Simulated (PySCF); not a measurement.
# doublet CH3BO+: levels of theory compared

Wanted: a comparison of 6 runs (UHF/STO-3G, U-wB97M-V/def2-TZVP, U-wB97X/def2-TZVP, UB3LYP/def2-TZVP, UM06-2X/def2-TZVP, UPBE0/def2-TZVP) of doublet CH3BO+. The job is set up through a Python script.

The results are computed with PySCF 2.14.0.

3 further runs of the same task are left out: 3 set aside as unsound or not needed.

## 1. The molecule

CH3BO+: 6 atoms, total charge +1, spin state doublet. SMILES of the parent species: `[BH3-]C#[O+]`. Geometry: relaxed at PBE0-D4/def2-TZVP. That shape belongs to the parent species and isn't relaxed for this state.

Bond lengths: B1–C2 1.512 Å, C2–O3 1.127 Å, B1–H4 1.209 Å, B1–H5 1.209 Å, B1–H6 1.209 Å. Angles: B1–C2–O3 179.9°, C2–B1–H4 104.6°, C2–B1–H5 104.5°, C2–B1–H6 104.5°, H4–B1–H5 113.9°, H4–B1–H6 113.9°, H5–B1–H6 113.9°.

## 2. The energy at UHF/STO-3G (run 1)

job.py

```python
from pyscf import gto, scf

molecule = gto.M(
    atom=[
    ('B', (-0.275160, 0.419730, -0.199910)),
    ('C', (0.494180, -0.755680, 0.359250)),
    ('O', (1.068320, -1.631140, 0.776320)),
    ('H', (-1.437140, 0.121710, -0.050320)),
    ('H', (0.069540, 0.485120, -1.356800)),
    ('H', (0.080260, 1.360240, 0.471460)),
],
    spin=1,
    max_memory=1860,
    verbose=3,
    basis='sto-3g',
    charge=1,
)

mf = scf.UHF(molecule)
mf.conv_tol = 1e-10
mf.kernel()
if not mf.converged:
    mf = mf.newton().run(mf.mo_coeff, mf.mo_occ)

energy = mf.e_tot
print(f'total energy: {energy:.8f} hartree')
```

Started as:

```console
$ OMP_NUM_THREADS=1 python job.py
```

Standard output:

```text
converged SCF energy = -136.948190124966  <S^2> = 0.82299147  2S+1 = 2.071706
total energy: -136.94819012 hartree
```

Wall time 0.75 s (1 thread of Arm Neoverse V2, shared host); peak memory 0.097 GiB.

## 3. The energy at U-wB97M-V/def2-TZVP (run 2)

input.xyz

```xyz
6
CH3BO
B     -0.275160     0.419730    -0.199910
C      0.494180    -0.755680     0.359250
O      1.068320    -1.631140     0.776320
H     -1.437140     0.121710    -0.050320
H      0.069540     0.485120    -1.356800
H      0.080260     1.360240     0.471460
```

run.py

```python
from pyscf import gto, dft

mol = gto.M(
    atom='input.xyz',
    verbose=4,
    spin=1,
    max_memory=1860,
    basis='def2-tzvp',
    charge=1,
)

ks = dft.UKS(mol)
ks.xc = 'wb97m-v'
ks.conv_tol = 1e-10
ks.grids.level = 5
ks.nlcgrids.level = 1
ks.kernel()
if not ks.converged:
    ks = ks.newton().run(ks.mo_coeff, ks.mo_occ)

e_final = ks.e_tot
print('E = %.10f Eh' % e_final)
```

Started as:

```console
$ OMP_NUM_THREADS=1 python run.py
```

Standard output:

```text
PySCF version 2.14.0

[... 64 lines left out ...]
WARN: beta  nocc = 10  HOMO -0.387987640899354 >= LUMO -0.387961810674741
[... 1 line left out ...]
WARN: HOMO -0.387961810674742 >= LUMO -0.387961810674741
[... 98 lines left out ...]
converged SCF energy = -139.514538923497  <S^2> = 0.75616837  2S+1 = 2.0061589
E = -139.5145389235 Eh
```

Run time: 3.4 min. Hardware: 1 thread of Arm Neoverse V2, shared host; peak memory 0.65 GiB.

## 4. The energy at U-wB97X/def2-TZVP (run 3)

job.py

```python
from pyscf import gto, dft

molecule = gto.Mole()
molecule.atom = '''
B     -0.275160     0.419730    -0.199910
C      0.494180    -0.755680     0.359250
O      1.068320    -1.631140     0.776320
H     -1.437140     0.121710    -0.050320
H      0.069540     0.485120    -1.356800
H      0.080260     1.360240     0.471460
'''
molecule.verbose = 3
molecule.max_memory = 1860
molecule.charge = 1
molecule.basis = 'def2-tzvp'
molecule.spin = 1
molecule.build()

myscf = dft.UKS(molecule)
myscf.xc = 'wb97x'
myscf.conv_tol = 1e-10
myscf.grids.level = 5
myscf.kernel()
if not myscf.converged:
    myscf = myscf.newton().run(myscf.mo_coeff, myscf.mo_occ)

e_final = myscf.e_tot
print(f'total energy: {e_final:.8f} hartree')
```

Started as:

```console
$ OMP_NUM_THREADS=1 python job.py
```

Standard output:

```text
WARN: HOMO -0.396919239480715 >= LUMO -0.396919239480716

converged SCF energy = -139.530916358484  <S^2> = 0.75884164  2S+1 = 2.0088222
total energy: -139.53091636 hartree
```

Run time: 76 s. Hardware: 1 thread of Arm Neoverse V2, shared host; peak memory 0.58 GiB.

Runs 4 to 5 aren't shown in full; the table further down has their settings and results.

## 5. A single-point energy at UPBE0/def2-TZVP (run 6)

mol.xyz

```xyz
6
CH3BO
B     -0.275160     0.419730    -0.199910
C      0.494180    -0.755680     0.359250
O      1.068320    -1.631140     0.776320
H     -1.437140     0.121710    -0.050320
H      0.069540     0.485120    -1.356800
H      0.080260     1.360240     0.471460
```

input.py

```python
from pyscf import gto, dft

molecule = gto.M(
    atom='mol.xyz',
    charge=1,
    verbose=3,
    max_memory=1860,
    basis='def2-tzvp',
    spin=1,
)

mf = dft.UKS(molecule)
mf.xc = 'pbe0'
mf.conv_tol = 1e-10
mf.grids.level = 5
mf.kernel()
if not mf.converged:
    mf = mf.newton().run(mf.mo_coeff, mf.mo_occ)

e_final = mf.e_tot
print('E(%s) = %.9f' % ('PBE0', e_final))
```

Started as:

```console
$ OMP_NUM_THREADS=1 python input.py
```

Standard output:

```text
WARN: HOMO -0.392459763093642 >= LUMO -0.392459763093643

converged SCF energy = -139.406739036208  <S^2> = 0.76018348  2S+1 = 2.0101577
E(PBE0) = -139.406739036
```

It took 50 s on 1 thread of Arm Neoverse V2, shared host; peak memory 0.58 GiB.

## 6. All runs side by side

```tsv
run	level	integration grid	nlc grid	energy (Eh)	HOMO energy (eV)	LUMO energy (eV)	⟨S²⟩	wall time
1	UHF/STO-3G	–	–	-136.948190	-19.44	-9.38	0.823	0.75 s
2	U-wB97M-V/def2-TZVP	5	1	-139.514539	-19.34	-12.73	0.756	3.4 min
3	U-wB97X/def2-TZVP	5	–	-139.530916	-19.48	-12.53	0.759	76 s
4	UB3LYP/def2-TZVP	5	–	-139.582962	-16.88	-15.06	0.759	47 s
5	UM06-2X/def2-TZVP	5	–	-139.508507	-18.26	-13.78	0.757	2.4 min
6	UPBE0/def2-TZVP	5	–	-139.406739	-17.07	-14.70	0.760	50 s
```

## 7. What came out

| quantity | value |
| --- | --- |
| run 6: total energy | -139.40674 Eh |
| run 6: HOMO energy (highest over α and β) | -17.07 eV |
| run 6: LUMO energy (lowest over α and β) | -14.70 eV |
| run 6: ⟨S²⟩ | 0.760 |

**Reading.** Totals of different functionals can't be ranked against each other. In run 1 the basis is minimal, so the values are rough. All runs together took 8.7 min, the longest 3.4 min.
